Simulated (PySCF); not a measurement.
Isomers of C4H12Si, mass 88.071 u with the commonest isotopes. Method used: PBE0-D3(BJ)/def2-SVP geometry optimisation, gas phase (PySCF). One conformer each, none proved a minimum here; rigid rotors.

Problem. Order these by radius of gyration √(Σ m r²/M), smallest first.
A. `C[Si](C)(C)C`
B. `CC(C)(C)[SiH3]`
C. `[CH3:1][CH2:2][CH2:3][SiH2:4][CH3:5]` with C1–C2–C3–Si4 179°, C2–C3–Si4–C5 -61°
D. `[CH3:1][CH2:2][SiH2:3][CH2:4][CH3:5]` with C1–C2–Si3–C4 180°, C2–Si3–C4–C5 180°

Solution. B (1.643 Å), A (1.672 Å), C (1.985 Å), D (2.038 Å).

Problem. Order these by out-of-plane moment Σ m c² = (Ia + Ib − Ic)/2, largest first.
A. `C[Si](C)(C)C`
B. `[CH3:1][CH2:2][CH2:3][SiH2:4][CH3:5]` with C1–C2–C3–Si4 179°, C2–C3–Si4–C5 -61°
C. `[CH3:1][CH2:2][SiH2:3][CH2:4][CH3:5]` with C1–C2–Si3–C4 180°, C2–Si3–C4–C5 180°
D. `CC(C)(C)[SiH3]`

Solution. A (81.95 u·Å²), D (58.45 u·Å²), B (15.02 u·Å²), C (9.22 u·Å²).

Problem. Order these by rotational constant A, largest first.
A. `[CH3:1][CH2:2][CH2:3][SiH2:4][CH3:5]` with C1–C2–C3–Si4 179°, C2–C3–Si4–C5 -61°
B. `[CH3:1][CH2:2][SiH2:3][CH2:4][CH3:5]` with C1–C2–Si3–C4 180°, C2–Si3–C4–C5 180° (diethylsilane)
C. `C[Si](C)(C)C`
D. `C(C)(C)(C)[SiH3]`

Solution. B (13297 MHz), A (7955 MHz), D (4322 MHz), C (3082 MHz).

```
        SMILES  point group  Ia (u·Å²)  Ib (u·Å²)  Ic (u·Å²)      κ  μa (D)  μb (D)  μc (D)
    CCC[SiH2]C           C1      63.53     298.62     332.11  -0.95    0.45    0.61    0.28
    CC[SiH2]CC          C2v      38.01     337.01     356.58  -0.99    0.00    0.87    0.00
  C[Si](C)(C)C           Td     163.99     164.13     164.22      –    0.00    0.00    0.00
CC(C)(C)[SiH3]            –     116.92     179.24     179.27  -1.00    0.82    0.00    0.00
```

Run times: 4 timed runs behind this (PBE0-D3(BJ)/def2-SVP geometry optimisation; inputs of 17 atoms) took 30 to 37 s of wall time each, on one thread of Intel Xeon 6975P-C or Intel Xeon Platinum 8488C (where recorded). Some hosts were shared with other jobs.
